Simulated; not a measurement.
**NH$_{4}$⁺, singlet along the distance N1-H4**

Starting geometry (PBE0/def2-TZVP stationary point for this spin, not checked as a minimum):

```yaml
atoms:
  - { symbol: N, position_ang: [0.0000, 0.0000, 0.0000] }
  - { symbol: H, position_ang: [0.5903, 0.5923, 0.5902] }
  - { symbol: H, position_ang: [-0.5929, -0.5882, 0.5917] }
  - { symbol: H, position_ang: [-0.5890, 0.5896, -0.5943] }
  - { symbol: H, position_ang: [0.5916, -0.5937, -0.5876] }
```

From there H4 moves along the line of the two atoms named below, all else staying in place; atoms are numbered as listed. Energies are in kcal/mol, counted from the starting geometry at the same level.

Basis 6-31G. Correlated methods freeze the noble-gas cores. R marks a restricted (for open shells ROHF) determinant, U an unrestricted one.

Unrestricted rows (U) aren't spin-pure: their determinants' ⟨S²⟩ exceeds S(S+1) by up to 1.00, so they mix in states of higher spin. A value is left out where its run failed or describes another state than the reference as far as symmetry and spin tell, or, spin-broken singlets apart, can't be checked. So is a cluster or MP2 value whose T1 reaches 0.2, or 0.1 on a determinant over 1 eV above the lowest, or whose CCSD ends far below full CI on such a determinant.

Full CI is exact within this basis and frozen core; it isn't the basis-set limit. The frozen core follows each run's orbitals, which can shift R against U totals by a few meV.

```tsv
distance N1-H4 (Å)	full CI	unpaired electrons (full CI)	error RHF	error UHF	error UCCSD	error RCCSD(T)	error UCCSDT	error RCCSDT(Q)
0.809	39.8	0.02	-4.6	-4.6	-0.2	0.0	0.0	0.0
0.904	10.3	0.02	-2.6	-2.6	-0.1	0.0	0.0	0.0
1.024	0.0	0.02	0.0	0.0	0.0	0.0	0.0	0.0
1.143	4.6	0.02	2.5	2.5	0.1	0.0	0.0	0.0
1.236	13.0	0.03	4.5	4.5	0.2	0.0	0.0	0.0
1.397	31.2	0.04	8.0	8.0	0.4	0.1	0.1	0.0
1.600	54.7	0.07	12.6	12.6	0.7	0.1	0.1	0.0
1.858	80.6	0.14	18.8	11.7	–	0.1	–	0.0
2.296	111.3	0.48	30.1	-2.5	3.1	-1.0*	0.2*	-0.1*
2.748	126.8	1.21	43.0	-13.0	2.4	-10.1*	0.2*	-0.1*
3.522	133.0	1.93	61.9	-17.7	0.0	–	0.1	–
```

An asterisk marks runs whose energy the program itself flagged as in doubt.

Unpaired electrons are Σ n²(2−n)² over natural occupations. Errors are those of relative energies. In total energy the starting point itself misses full CI by: RHF 84.3, UHF 84.3, UCCSD 1.1, RCCSD(T) 0.2, UCCSDT 0.2, RCCSDT(Q) 0.0 kcal/mol.

Spread of the error over the points with a reference, to 3.522 Å (largest less smallest): RCCSDT(Q) 0.1 (10 of 11 points), UCCSDT 0.3 (10 of 11 points), UCCSD 3.3 (10 of 11 points), RCCSD(T) 10.2 (10 of 11 points), UHF 30.3, RHF 66.5 kcal/mol.

Going outwards, the relative energy of RCCSD(T) first misses by more than 1.0 kcal/mol at 2.748 Å.

RHF keeps both spins in the same orbitals, so it can't give open-shell fragments and ends 61.9 kcal/mol too high at 3.522 Å.

Cost: 247 timed runs behind this (inputs of 5 atoms) took 0.09 to 32 s of wall time each (median 0.51 s), on one thread of Arm Neoverse V2. Among them: CCSD(T)/6-31G (15 runs), 0.15 to 0.6 s each; PBE/6-31G (11 runs), 0.21 to 1.4 s each; PBE0/6-31G (15 runs), 0.21 to 1.1 s each; CCSDT(Q)/6-31G (15 runs), 0.33 to 2.5 s each; CCSDTQ/6-31G (15 runs), 1.8 to 32 s each. Launch command: `dft run in.yaml --threads 1 --pin off --events-out ev --progress --plain --max-ram 2393MiB`. Each time covers all that its run computed. The hosts were shared, so the times are rough. The program was a development build.
